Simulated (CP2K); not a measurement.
# PN (phosphorus nitride): Pade/SZV-MOLOPT-SR-GTH (core potential)

What is the vertical ionisation energy of PN (phosphorus nitride) at Pade/SZV-MOLOPT-SR-GTH (core potential)? 

Program for the calculation: CP2K 2026.2.

7 further runs of the same task are left out: 4 that didn't finish, 3 set aside as unsound or not needed.

## 1. Starting point

The species is PN (2 atoms), meant as a singlet with charge 0. SMILES: `N#P`. The bond length is the measured one.

Bond lengths: N1–P2 1.491 Å.

## 2. The energy at Pade/SZV-MOLOPT-SR-GTH (core potential)

molecule.inp

```
&FORCE_EVAL
   METHOD Quickstep
   &DFT
      BASIS_SET_FILE_NAME BASIS_MOLOPT
      POTENTIAL_FILE_NAME GTH_POTENTIALS
      &QS
         METHOD GPW
         EPS_DEFAULT 1.0E-10
      &END QS
      # plane-wave cutoff in Ry
      &MGRID
         CUTOFF 400
         REL_CUTOFF 50
         NGRIDS 4
      &END MGRID
      &POISSON
         PERIODIC NONE
         POISSON_SOLVER MULTIPOLE
      &END POISSON
      &SCF
         SCF_GUESS ATOMIC
         EPS_SCF 1.0E-06
         MAX_SCF 30
         &OT
            MINIMIZER CG
            PRECONDITIONER FULL_SINGLE_INVERSE
         &END OT
         &OUTER_SCF
            EPS_SCF 1.0E-06
            MAX_SCF 8
         &END OUTER_SCF
      &END SCF
      # functional
      &XC
         &XC_FUNCTIONAL PADE
         &END XC_FUNCTIONAL
      &END XC
      # extra output
      &PRINT
         &MOMENTS
            PERIODIC F
            REFERENCE COM
            MAX_MOMENT 1
         &END MOMENTS
         &MO_CUBES
            NLUMO 3
            NHOMO -1
            WRITE_CUBE F
         &END MO_CUBES
         &HIRSHFELD OFF
         &END HIRSHFELD
      &END PRINT
   &END DFT
   # structure
   &SUBSYS
      # vacuum box
      &CELL
         ABC 7 7 8.5
         PERIODIC NONE
      &END CELL
      &COORD
         N      0.000000     0.000000     0.000000
         P      0.000000     0.000000     1.490866
      &END COORD
      &TOPOLOGY
         &CENTER_COORDINATES
         &END CENTER_COORDINATES
      &END TOPOLOGY
      &KIND N
         BASIS_SET SZV-MOLOPT-SR-GTH-q5
         POTENTIAL GTH-PADE-q5
      &END KIND
      &KIND P
         BASIS_SET SZV-MOLOPT-SR-GTH-q5
         POTENTIAL GTH-PADE-q5
      &END KIND
   &END SUBSYS
&END FORCE_EVAL

&GLOBAL
   PROJECT molecule
   RUN_TYPE ENERGY
   PRINT_LEVEL MEDIUM
&END GLOBAL
```

The run is started by

```sh
$ OMP_NUM_THREADS=1 cp2k.psmp -i molecule.inp -o molecule.out
```

The program printed:

```text
CP2K| version string:                                       CP2K version 2026.2
[...]
 GLOBAL| Method name                                                        CP2K
[...]
 GLOBAL| Run type                                                         ENERGY
[...]
 DFT| Spin restricted Kohn-Sham (RKS) calculation                            RKS
 DFT| Multiplicity                                                             1
[...]
 DFT| Charge                                                                   0
[...]
 FUNCTIONAL| PADE:
 QS| Method:                                                                 GPW
[...]
 QS| Density cutoff [a.u.]:                                                200.0
[...]
 QS| Relative density cutoff [a.u.]:                                        25.0
[...]
                             - Atoms:                                          2
[...]
                             - Spherical basis functions:                      8
[...]
 Number of electrons:                                                         10
[...]
     1 OT CG       0.80E-01    0.1     0.31979353       -16.0673196307 -1.61E+01
[...]
    19 OT CG       0.56E-01    0.2     0.00000099       -16.3373085600 -1.05E-11
  *** SCF run converged in    19 steps ***
[...]
  Overlap energy of the core charge distribution:               0.00000048129033
  Self energy of the core charge distribution:                -40.78839914153941
  Core Hamiltonian energy:                                     10.75112390481562
  Hartree energy:                                              17.69987059295702
  Exchange-correlation energy:                                 -3.99990439754327
  Total energy:                                               -16.33730856001970
[...]
                     Mulliken Population Analysis
 #  Atom  Element  Kind  Atomic population                           Net charge
       1     N        1          5.400978                             -0.400978
       2     P        2          4.599022                              0.400978
 # Total charge                             10.000000                 -0.000000
[...]
  Dipole moment [Debye]
    X= -0.2698523E-06 Y= -0.2388184E-06 Z=  0.1494736E+01  Total=      1.4947364
[...]
 HOMO - LUMO gap [eV] :    3.955302
 ENERGY| Total FORCE_EVAL ( QS ) energy [hartree]            -16.337308560019704
[...]
```

Wall time 5.7 s (1 thread of Arm Neoverse V1, shared host); peak memory 0.41 GiB.

## 3. The doublet cation

gas.inp

```
&FORCE_EVAL
    METHOD QS
    &DFT
        BASIS_SET_FILE_NAME BASIS_MOLOPT
        POTENTIAL_FILE_NAME GTH_POTENTIALS
        CHARGE 1
        MULTIPLICITY 2
        UKS T
        &QS
            METHOD GPW
            EPS_DEFAULT 1.0E-10
        &END
        &MGRID
            CUTOFF 400
            REL_CUTOFF 50
            NGRIDS 4
        &END
        &POISSON
            PERIODIC NONE
            POISSON_SOLVER MULTIPOLE
        &END
        ! self-consistent field
        &SCF
            SCF_GUESS ATOMIC
            EPS_SCF 1.0E-06
            MAX_SCF 50
            &OT
                MINIMIZER DIIS
                PRECONDITIONER FULL_SINGLE_INVERSE
            &END
            &OUTER_SCF
                EPS_SCF 1.0E-06
                MAX_SCF 10
            &END
        &END
        &XC
            &XC_FUNCTIONAL PADE
            &END
        &END
        ! extra output
        &PRINT
            &MOMENTS
                PERIODIC F
                REFERENCE COM
                MAX_MOMENT 1
            &END
            &MO_CUBES
                NLUMO 1
                NHOMO -1
                WRITE_CUBE F
            &END
            &HIRSHFELD OFF
            &END
        &END
    &END
    &SUBSYS
        &CELL
            ABC 7 7 8.5
            PERIODIC NONE
        &END
        &COORD
            N      0.000000     0.000000     0.000000
            P      0.000000     0.000000     1.490866
        &END
        &TOPOLOGY
            &CENTER_COORDINATES
            &END
        &END
        &KIND N
            BASIS_SET SZV-MOLOPT-SR-GTH-q5
            POTENTIAL GTH-PADE-q5
        &END
        &KIND P
            BASIS_SET SZV-MOLOPT-SR-GTH-q5
            POTENTIAL GTH-PADE-q5
        &END
    &END
&END

&GLOBAL
    PROJECT gas
    RUN_TYPE ENERGY
    PRINT_LEVEL MEDIUM
&END
```

The run is started by

```sh
$ OMP_NUM_THREADS=1 cp2k.psmp -i gas.inp -o gas.out
```

The program printed:

```text
CP2K| version string:                                       CP2K version 2026.2
[...]
 GLOBAL| Method name                                                        CP2K
[...]
 GLOBAL| Run type                                                         ENERGY
[...]
 DFT| Spin unrestricted (spin-polarized) Kohn-Sham calculation               UKS
 DFT| Multiplicity                                                             2
[...]
 DFT| Charge                                                                   1
[...]
 FUNCTIONAL| PADE:
 QS| Method:                                                                 GPW
[...]
 QS| Density cutoff [a.u.]:                                                200.0
[...]
 QS| Relative density cutoff [a.u.]:                                        25.0
[...]
                             - Atoms:                                          2
[...]
                             - Spherical basis functions:                      8
[...]
 Number of electrons:                                                          5
[...]
     1 OT DIIS     0.80E-01    0.3     0.21045310       -15.5625207018 -1.56E+01
[...]
    38 OT DIIS     0.80E-01    0.4     0.00000087       -15.9144520523 -2.39E-11
  *** SCF run converged in    38 steps ***
[...]
  Overlap energy of the core charge distribution:               0.00000048129033
  Self energy of the core charge distribution:                -40.78839914153941
  Core Hamiltonian energy:                                      9.78488820253606
  Hartree energy:                                              18.65042919239424
  Exchange-correlation energy:                                 -3.56137078699726
  Total energy:                                               -15.91445205231605
[...]
                     Mulliken Population Analysis
 #  Atom  Element  Kind  Atomic population (alpha,beta) Net charge  Spin moment
       1     N        1         3.046775     2.052334    -0.099109     0.994441
       2     P        2         1.953225     1.947666     1.099109     0.005559
 # Total charge and spin        5.000000     4.000000     1.000000     1.000000
[...]
  Dipole moment [Debye]
    X=  0.1032478E-05 Y= -0.5139133E-05 Z=  0.1474625E+01  Total=      1.4746250
[...]
 HOMO - LUMO gap [eV] :    1.576094
 ENERGY| Total FORCE_EVAL ( QS ) energy [hartree]            -15.914452052316046
[...]
```

It took 15 s on 1 thread of Arm Neoverse V1, shared host; peak memory 0.45 GiB.

## 4. Summary of results

At Pade/SZV-MOLOPT-SR-GTH (core potential):

| quantity | value |
| --- | --- |
| singlet PN: total energy | -16.33731 Eh |
| singlet PN: dipole moment | 1.49 D |
| singlet PN: HOMO energy | -6.35 eV |
| singlet PN: LUMO energy | -2.39 eV |
| singlet PN: HOMO–LUMO gap | 3.96 eV |
| doublet cation: total energy | -15.91445 Eh |
| doublet cation: HOMO energy (highest over α and β) | -18.04 eV |
| doublet cation: LUMO energy (lowest over α and β) | -16.46 eV |
| doublet cation: ⟨S²⟩ | 0.778 |
| vertical ionisation energy (to the doublet cation) | 11.507 eV |

What this shows: Removing an electron at fixed nuclei costs 11.51 eV (1110 kJ/mol). −ε(HOMO) before ionisation, 6.35 eV, is 5.16 eV below this ionisation energy. In a minimal basis such a difference can be off by several eV, whatever the method.
